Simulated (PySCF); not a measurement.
# triplet AlCl: levels of theory compared

Aim: a comparison of 6 runs (UHF/STO-3G, UHF/3-21G, UB3LYP/6-31G*, U-wB97M-V/aug-cc-pVTZ, U-wB97X/aug-cc-pVTZ, USCS-MP2/aug-cc-pVTZ) of triplet AlCl. Input form: a Python script.

The calculation is run with PySCF 2.14.0.

5 further runs of the same task are left out: 5 set aside as unsound or not needed.

## 1. The structure to begin with

The species is AlCl (2 atoms), meant as a triplet with charge 0. As SMILES of the parent species, `[Al][Cl]`. The bond length is the one measured for the parent species. That shape belongs to the parent species and isn't relaxed for this state.

Bond lengths: Al1–Cl2 2.130 Å.

## 2. A single-point energy at UHF/STO-3G (run 1)

Input file job.py:

```python
from pyscf import gto

molecule = gto.M(
    atom=[
    ('Al', (0.000000, 0.000000, 0.000000)),
    ('Cl', (0.000000, 0.000000, 2.130113)),
],
    spin=2,
    verbose=4,
    max_memory=1860,
    basis='sto-3g',
)

hf = molecule.UHF()
hf.conv_tol = 1e-10
hf.kernel()
if not hf.converged:
    hf = hf.newton().run(hf.mo_coeff, hf.mo_occ)

e_tot = hf.e_tot
print('E = %.10f Eh' % e_tot)
```

Command:

```console
$ OMP_NUM_THREADS=1 python job.py
```

The program printed:

```text
PySCF version 2.14.0

[... 35 lines left out ...]
[... the frontier-level lines of each cycle are left out ...]
[... 3 lines left out ...]
[... 38 lines left out ...]
converged SCF energy = -693.513647158367  <S^2> = 2.0007905  2S+1 = 3.000527
E = -693.5136471584 Eh
```

Wall time 0.71 s (1 thread of Arm Neoverse V2, shared host); peak memory 0.12 GiB.

## 3. The energy at UHF/3-21G (run 2)

Input file job.py:

```python
from pyscf import gto

mol = gto.M(
    atom='''
Al     0.000000     0.000000     0.000000
Cl     0.000000     0.000000     2.130113
''',
    spin=2,
    charge=0,
    max_memory=1860,
    verbose=4,
    basis='3-21g',
)

mf = mol.UHF()
mf.conv_tol = 1e-10
mf.kernel()
if not mf.converged:
    mf = mf.newton().run(mf.mo_coeff, mf.mo_occ)

e_final = mf.e_tot
print('E(%s) = %.9f' % ('HF', e_final))
```

Command:

```console
$ OMP_NUM_THREADS=1 python job.py
```

The program printed:

```text
PySCF version 2.14.0

[... 35 lines left out ...]
[... the frontier-level lines of each cycle are left out ...]
[... 3 lines left out ...]
[... 46 lines left out ...]
converged SCF energy = -697.872442273744  <S^2> = 2.0025142  2S+1 = 3.0016757
E(HF) = -697.872442274
```

Run time: 0.69 s. Hardware: 1 thread of Arm Neoverse V2, shared host; peak memory 0.12 GiB.

Run 3 isn't shown in full; the table further down has it.

## 4. A single-point energy at U-wB97M-V/aug-cc-pVTZ (run 4)

Input file run.py:

```python
from pyscf import gto, dft

mol = gto.Mole()
mol.atom = [
    ('Al', (0.000000, 0.000000, 0.000000)),
    ('Cl', (0.000000, 0.000000, 2.130113)),
]
mol.charge = 0
mol.max_memory = 1860
mol.basis = 'aug-cc-pvtz'
mol.verbose = 3
mol.spin = 2
mol.build()

myscf = dft.UKS(mol)
myscf.xc = 'wb97m-v'
myscf.nlcgrids.level = 1
myscf.conv_tol = 1e-10
myscf.grids.level = 5
myscf.kernel()
if not myscf.converged:
    myscf = myscf.newton().run(myscf.mo_coeff, myscf.mo_occ)

etot = myscf.e_tot
print('Final energy', etot)
```

Command:

```console
$ OMP_NUM_THREADS=1 python run.py
```

The program printed:

```text
WARN: HOMO -0.017520596259947 >= LUMO -0.264044787159929

converged SCF energy = -702.560885806061  <S^2> = 2.0013221  2S+1 = 3.0008813
Final energy -702.5608858060614
```

Wall time 47 s (1 thread of Arm Neoverse V2, shared host); peak memory 0.54 GiB.

Run 5 isn't shown in full; the table further down has it.

## 5. The energy at USCS-MP2/aug-cc-pVTZ (run 6)

Input file run.py:

```python
from pyscf import gto, mp

mol = gto.M(
    atom=[
    ('Al', (0.000000, 0.000000, 0.000000)),
    ('Cl', (0.000000, 0.000000, 2.130113)),
],
    verbose=3,
    max_memory=1860,
    spin=2,
    basis='aug-cc-pvtz',
)

myscf = mol.UHF()
myscf.conv_tol = 1e-10
myscf.kernel()
if not myscf.converged:
    myscf = myscf.newton().run(myscf.mo_coeff, myscf.mo_occ)

pt = mp.MP2(myscf, frozen=10).run()
energy = myscf.e_tot + 1.2 * pt.e_corr_os + pt.e_corr_ss / 3
print('E = %.10f Eh' % energy)
```

Command:

```console
$ OMP_NUM_THREADS=1 python run.py
```

The program printed:

```text
WARN: HOMO 0.00908681322293723 >= LUMO -0.252100452324378

converged SCF energy = -701.433896398504  <S^2> = 2.0028049  2S+1 = 3.0018693
E(UMP2) = -701.654978514168  E_corr = -0.221082115664426
E(SCS-UMP2) = -701.648872720763  E_corr = -0.214976322258809
E = -701.6488727208 Eh
```

Run time: 3.9 s. Hardware: 1 thread of Arm Neoverse V2, shared host; peak memory 0.23 GiB.

## 6. The series

| run | level | integration grid | nlc grid | energy (Eh) | dipole moment (D) of the reference | HOMO energy (eV) | LUMO energy (eV) | wall time |
| --- | --- | --- | --- | --- | --- | --- | --- | --- |
| 1 | UHF/STO-3G | – | – | -693.513647 | 5.16 | -2.28 | 4.80 | 0.71 s |
| 2 | UHF/3-21G | – | – | -697.872442 | 3.72 | -6.76 | -1.04 | 0.69 s |
| 3 | UB3LYP/6-31G* (spherical functions) | 5 | – | -702.569995 | 2.11 | -3.95 | – | 3.9 s |
| 4 | U-wB97M-V/aug-cc-pVTZ | 5 | 1 | -702.560886 | 1.71 | -5.64 | -2.89 | 47 s |
| 5 | U-wB97X/aug-cc-pVTZ | 5 | – | -702.585879 | 1.77 | -6.24 | -2.90 | 24 s |
| 6 | USCS-MP2/aug-cc-pVTZ | – | – | -701.648873 | 2.02 | -6.73 | -0.88 | 3.9 s |

## 7. Summary of results

```
                                                         quantity          value
                                              run 6: total energy  -701.64887 Eh
                      run 6: dipole moment (Hartree–Fock density)         2.02 D
run 6: HOMO energy (Hartree–Fock orbitals) (highest over α and β)       -6.73 eV
 run 6: LUMO energy (Hartree–Fock orbitals) (lowest over α and β)       -0.88 eV
              run 6: correlation energy (10 core orbitals frozen)     -215.0 mEh
                         run 6: ⟨S²⟩ of the reference determinant          2.003
```

In words: Over runs 1, 2, 3, 4, 5 the dipole moment (its size) runs from 1.71 D (U-wB97M-V/aug-cc-pVTZ) to 5.16 D (UHF/STO-3G). The two ends differ in method and basis. Totals of different functionals can't be ranked against each other. In run 1 the basis is minimal, so the values are rough. All runs together took 80 s, the longest 47 s.
